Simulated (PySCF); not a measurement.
Gas-phase reaction: 2 CH3CCl3 + C4H8 (1-butene) → 4 C2H3Cl + 2 HCl

Method: PySCF energies (xtb for GFN2) plus ideal-gas RRHO corrections (1 bar). † marks an energy on the PBE0/def2-TZVP geometry and frequencies; other levels use their own. 6-31G* has spherical d functions here. All species are closed-shell singlets. B3LYP is the form with VWN-RPA correlation.

```csv
level,"ΔH°(298 K), kJ"
B3LYP/6-31G*,189
GFN2-xTB,310
PBE/def2-SVP,226
r2SCAN/def2-TZVP†,(withheld)
ωB97M-V/def2-TZVP†,(withheld)
```

Q: Some entries are withheld; supply them.

A: 
- r2SCAN/def2-TZVP†, ΔH°(298 K), kJ: 204
- ωB97M-V/def2-TZVP†, ΔH°(298 K), kJ: 208
